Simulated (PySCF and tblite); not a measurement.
The numbers below are computed, except where a source is named.
C3H7F, numbered as in [CH3:1][CH2:2][CH2:3][F:4].

The ensemble was built from 60 distance-geometry starts (ETKDG and KDG, MMFF94s, GFN2-xTB) and rests on PBE0-D3(BJ)/def2-SVP geometries. Weights use PBE0-D3(BJ)/pcSseg-1 (IEF-PCM, chloroform) energies plus GFN2-xTB zero-point and thermal terms (modes under about 50 cm⁻¹ blended into free rotors). Symmetry numbers and mirror images are counted. Conformers within 1.5 kcal/mol (GFN2-xTB free energy) were kept, 5 at most. Run with PySCF (density fitting) and tblite.

Rotational constants are equilibrium values for the commonest isotopes; dipoles come from the energy level named and are polarised by its solvent model.

Torsions listed: C1–C2–C3–F4. Of a mirror pair one member is shown.

| conformer | shape | symmetry |
| --- | --- | --- |
| 1 | -61° | C1 (pair) |
| 2 | 180° | Cs |

Give the rotational constants and dipole components.


```
conformer  A (MHz)  B (MHz)  C (MHz)  abs μa (D)  abs μb (D)  abs μc (D)      κ  Ic−Ia−Ib (u Å²)
        1    14607     5143     4333        1.16        1.68        0.52  -0.84            -16.2
        2    27396     3762     3528        2.03        0.77        0.00  -0.98             -9.5
```

Which type of transition is strongest for conformer 1?

b-type, since that component is clearly the largest; the top is near-prolate.

Cost: the run behind this (11 atoms in its input) needed 38 s on one thread of Arm Neoverse V1. The host was shared with other jobs, which can slow a run.
